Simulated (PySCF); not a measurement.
Isomers of C5H8. Method: PBE0-D3(BJ)/def2-SVP geometry optimisation, gas phase in PySCF. One conformer each; no zero-point energy, no entropy. No frequencies were run at this level. Point groups hold within 0.08 Å.

Question: Rank from lowest to highest electronic energy at this level (kcal/mol).
A. `[CH:1]#[C:2][CH2:3][CH2:4][CH3:5]` with C2–C3–C4–C5 180° (1-pentyne)
B. `[CH:1]1=[CH:2][CH2:3][CH2:4][CH2:5]1` with C1–C2–C3–C4 -13°, C2–C3–C4–C5 20°, C3–C4–C5–C1 -20°, C2–C1–C5–C4 13°

Answer: B (0.0), A (35.0).

As drawn, the lower has a C=C bond outside aromatic rings, which the higher lacks; the higher has a C≡C bond, which the lower lacks.

```csv
SMILES,E (Eh),E rel (kcal/mol),dipole (D),point group,"A, B, C (MHz)"
C1=CCCC1,-194.95705,0.0,0.19,Cs,"7347, 7254, 3964"
C#CCCC,-194.90123,35.0,0.83,Cs,"23694, 2220, 2110"
```

How do the relative energies change in single points at B97-2/pcSseg-2 (no added dispersion term) on the same geometries?

```csv
SMILES,PBE0-D3(BJ)/def2-SVP (kcal/mol),B97-2/pcSseg-2 (kcal/mol),shift
C1=CCCC1,0.0,0.0,0.0
C#CCCC,35.0,28.9,-6.1
```

Each column counts from its own lowest isomer. The order is unchanged; the largest shift is 6.1 kcal/mol.

Wall time of the runs with 13 atoms in the input: PBE0-D3(BJ)/def2-SVP geometry optimisation (2 runs), 19 to 22 s each; B97-2/pcSseg-2 NMR shielding (2 runs), 22 to 44 s each. They ran on one thread of Intel Xeon 6975P-C (where recorded). Each time covers all that its run computed. Some hosts were shared with other jobs.
